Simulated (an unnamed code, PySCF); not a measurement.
Molecule: C₄H₃S (charge 0, doublet). SMILES: [c]1cccs1
Coordinates optimised at B3LYP-D3(BJ)/def2-TZVP (unnamed code):
```xyz
8

S     -0.0004     0.0646     1.2100
C     -0.0118     1.2441    -0.0151
C      0.0112    -1.1811     0.0014
C     -0.0076     0.7751    -1.2817
C      0.0060    -0.6593    -1.2588
H      0.0210    -2.2174     0.2977
H     -0.0134     1.3765    -2.1780
H      0.0116    -1.2659    -2.1536
```
Charge 0, spin multiplicity 2.

Wanted: enthalpy of formation at 298 K, in kcal/mol. Terms: open shells spin-unrestricted; dispersion terms only where a functional's name holds one; six Cartesian d functions in 6-31G* and its kin unless marked 5d; spin-orbit terms left out; non-relativistic. Ab initio and DFT rows: single points at B3LYP-D3(BJ) geometries (unnamed code), with unscaled harmonic terms from B3LYP/6-31G* at its own minima, enthalpies of formation by atomisation with measured atoms.

```csv
species,coefficient,"E at M06-2X/6-31G* (5d) (PySCF), Eh","E at M06-2X/def2-TZVPD (PySCF), Eh","H(298 K) - E, kcal/mol"
[c]1cccs1,+1,-552.19692,-552.29958,37.11
C atom,-4,-37.82757,-37.84258,-
H atom,-3,-0.49667,-0.49815,-
S atom,-1,-398.06109,-398.09479,-
```

The atoms take no thermal term, since their enthalpies of formation at 0 K are used: the result is the sum of coefficient times E, plus the molecule's thermal term, plus number times (enthalpy of formation minus H(298) - H(0)) over the atoms. Measured values of the atoms (G2/97 table in ASE), kcal/mol:

```json
[
 {"atom": "C", "number": "4", "enthalpy of formation of the gas at 0 K": "169.98", "H(298) - H(0) of the element's standard state": "0.25"},
 {"atom": "H", "number": "3", "enthalpy of formation of the gas at 0 K": "51.63", "H(298) - H(0) of the element's standard state": "1.01"},
 {"atom": "S", "number": "1", "enthalpy of formation of the gas at 0 K": "65.66", "H(298) - H(0) of the element's standard state": "1.05"}
]
```

 1 Eh = 627.5095 kcal/mol.

Work the quantity out at each level.


- M06-2X/6-31G* (5d): the sum of coefficient times E is -1.33554 Eh, or -838.06 kcal/mol; the thermal terms add 37.11; the atoms' measured terms add 895.39. Result: 94.4 kcal/mol.
- M06-2X/def2-TZVPD: the sum of coefficient times E is -1.34002 Eh, or -840.88 kcal/mol; the thermal terms add 37.11; the atoms' measured terms add 895.39. Result: 91.6 kcal/mol.
